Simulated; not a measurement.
Input file:

```yaml
crystal:
  periodic: [false, false, false]
  atoms:
    - {symbol: P, position_ang: [0.000000, -0.087651, 1.520772]}
    - {symbol: N, position_ang: [0.000000, 0.068024, -0.109044]}
    - {symbol: Si, position_ang: [0.000000, 0.015891, -1.689645]}
    - {symbol: H, position_ang: [0.000000, 1.305416, 1.863064]}
basis:
  gaussian: {orbitals: STO-3G, point_charges: [{charge: 0.50, position_ang: [2.519, 0.869, -0.550]}]}
magnetization: {spin_polarized: false, initial_magnetization: 1}
correlation: {method: ccsdtq, electrons: outside_noble_gas}
scf: {lower_state_search: full}
```

```sh
$ dft run in.yaml --threads 1 --pin off --events-out ev --progress --plain --max-ram 2393MiB
```

The program prints:

```
422 factors; integrals over basis functions are off by at most 2.7e-8 eV
mean field evaluation 1: about -18413.9576 eV, gradient 2.3e1 eV
mean field evaluation 2: about -18414.0065 eV, gradient 2.3e1 eV
mean field evaluation 4: about -18415.8629 eV, gradient 1.2e0 eV
mean field evaluation 8: about -18415.9062 eV, gradient 4.8e-4 eV
mean field evaluation 16: about -18415.8220 eV, gradient 1.2e0 eV
mean field evaluation 32: about -18339.0537 eV, gradient 3.6e1 eV
mean field evaluation 64: about -18395.9931 eV, gradient 5.2e1 eV
mean field evaluation 96: about -18415.8654 eV, gradient 3.6e-2 eV
mean field evaluation 128: about -18415.9051 eV, gradient 8.9e-5 eV
mean field evaluation 160: about -18412.3417 eV, gradient 3.1e-1 eV
...
mean field -18415.90511981 eV, -676.7720304042 hartree, gradient 8.6e-7 eV, S^2 0.750000; 8 other end points of the search recorded, 0 dependent functions left out
...
determinant -18415.90511981 eV, -676.7720304042 hartree, with singles and doubles -18420.58908760 eV, -676.9441630456 hartree
determinant -18412.42803125 eV, -676.6442497565 hartree, with singles and doubles -18416.85924707 eV, -676.8070939343 hartree
11 core orbitals not correlated: weight in the atoms' cores, before any rotation towards them, 1.000 or more for the frozen orbitals, at most 0.000 for the correlated occupied ones
reference -18415.90511981 eV, -676.7720304042 hartree; 8, 7 occupied and 5, 6 virtual orbitals, 422 factors
second order -4.38488544 eV of doubles, -0.03385203 eV of singles
...
cycle  13  -5.01721047 eV  change    1.4e-4 eV  update   8.5e-5
cycle  14  -5.01723717 eV  change   -2.7e-5 eV  update   4.4e-5
cycle  15  -5.01726438 eV  change   -2.7e-5 eV  update   2.3e-5
cycle  16  -5.01726281 eV  change    1.6e-6 eV  update   1.5e-5
cycle  17  -5.01726323 eV  change   -4.2e-7 eV  update   7.0e-6
cycle  18  -5.01726692 eV  change   -3.7e-6 eV  update   3.8e-6
cycle  19  -5.01726660 eV  change    3.2e-7 eV  update   2.3e-6
cycle  20  -5.01726746 eV  change   -8.6e-7 eV  update   1.5e-6
cycle  21  -5.01726859 eV  change   -1.1e-6 eV  update   1.2e-6
cycle  22  -5.01726936 eV  change   -7.6e-7 eV  update   1.2e-6
Total energy: -18420.92238917 eV, -676.9564116523 hartree
```

Ran on 1 thread of Arm Neoverse V1, shared host: 37 s wall, 0.26 GiB peak host memory.
